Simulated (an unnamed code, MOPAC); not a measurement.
Bonds to the group Y in Y-Sn(N(CH3)2)3. Isolated molecules, 0 K electronic values unless said otherwise. Each species was relaxed from one start; no search for lower structures was made at this level. In the def2 sets, heavy atoms carry core potentials. Strings in code marks are SMILES.

Quantity: electronic energy of homolysis of the metal–ligand bond (relaxed doublet parts, no counterpoise, zero-point or spin–orbit term), in eV. HF references are unrestricted for open shells and restricted for singlets. Semi-empirical values (MOPAC) are differences of heats of formation. In def2-SVP and cc-pVDZ the basis set superposition error makes bonds too strong.

Level 1: frozen-core MP2/def2-SVP // PBE0-D3(BJ)/def2-SVP (unnamed code)
Level 2: AM1 // PBE0-D3(BJ)/def2-SVP (MOPAC)
Level 3: PM3 // PBE0-D3(BJ)/def2-SVP (MOPAC)
Level 4: PM6 // PBE0-D3(BJ)/def2-SVP (MOPAC)

```csv
species,level 2,level 3,level 4
isopropyl: `C[CH](C)[Sn]([N](C)C)([N](C)C)[N](C)C`,1.10,0.83,1.69
methyl: `C[N](C)[Sn]([CH3])([N](C)C)[N](C)C`,2.05,1.62,2.30
ethyl: `[N]([Sn]([N](C)C)([N](C)C)[CH2]C)(C)C`,1.62,1.17,1.91
"2,2,2-trifluoroethyl: `C[N](C)[Sn]([CH2]C(F)(F)F)([N](C)C)[N](C)C`",1.39,1.04,2.51
trifluoromethyl: `[N](C)([Sn]([C](F)(F)F)([N](C)C)[N](C)C)C`,0.78,0.49,2.74
```

Problem. What does level 1 give for each?

Solution. 
- isopropyl: `C[CH](C)[Sn]([N](C)C)([N](C)C)[N](C)C`: 2.82
- methyl: `C[N](C)[Sn]([CH3])([N](C)C)[N](C)C`: 2.98
- ethyl: `[N]([Sn]([N](C)C)([N](C)C)[CH2]C)(C)C`: 2.87
- 2,2,2-trifluoroethyl: `C[N](C)[Sn]([CH2]C(F)(F)F)([N](C)C)[N](C)C`: 3.20
- trifluoromethyl: `[N](C)([Sn]([C](F)(F)F)([N](C)C)[N](C)C)C`: 2.73
